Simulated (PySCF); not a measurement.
Level of theory: PBE-D3(BJ)/def2-TZVP // B3LYP-D3(BJ)/def2-TZVP run with PySCF. All species are isolated molecules in the gas phase. One relaxed conformer stands for a flexible species; it need not be the lowest. Excitations are Tamm–Dancoff values on a coarser integration grid. The basis has no diffuse functions, so Rydberg states are missing or too high.

Reference species (SMILES): `C=CC` (neutral, multiplicity 1).

- LUMO: -0.61 eV
- HOMO: -6.24 eV
- T1 excitation (TDA): 4.54 eV

Changed species: `C=CCC` (C–C–C–C torsion 120°) (X = methyl; the reference has X = H).

### Question
Predict the effect on the LUMO, HOMO and T1 excitation (TDA).

### Answer
the LUMO decreases by 0.05 eV, to -0.66 eV; the HOMO is nearly the same; the T1 excitation (TDA) is nearly the same.
